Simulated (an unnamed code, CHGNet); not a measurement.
For Ge (P6₃/mmc, No. 194, 8 atoms in the cell; start mp-1091415; another form than the element's usual one), the machine-learned potential CHGNet-r²SCAN (trained on r²SCAN data) gives:

| Item | Value |
|---|---|
| lattice constant a | 4.010 Å |
| c axis length | 13.191 Å |

Q: What does PBE-D3(BJ) in the unnamed code (plane waves, PAW) give for the same quantities?

A: 
- lattice constant a: 4.021 Å (increases by 0.3 %)
- lattice parameter c: 13.204 Å (goes up by 0.1 %)

Changes are worked out from the printed values.

Unless a cell is named, each level is at its own relaxed cell (CHGNet-r²SCAN 22.96, PBE-D3(BJ) 23.11 Å³/atom).

Caveats: the relaxation could not lower the start's symmetry, so the cell can be a saddle point above a distorted one (CHGNet-r²SCAN, PBE-D3(BJ)). The unnamed code's density-functional and Hartree–Fock values are scalar-relativistic unless marked +SOC, with PAW data made under PBE.

A start named mp-… is a Materials Project structure, which need not be a measured phase.

The unnamed code is a program for electronic structure.
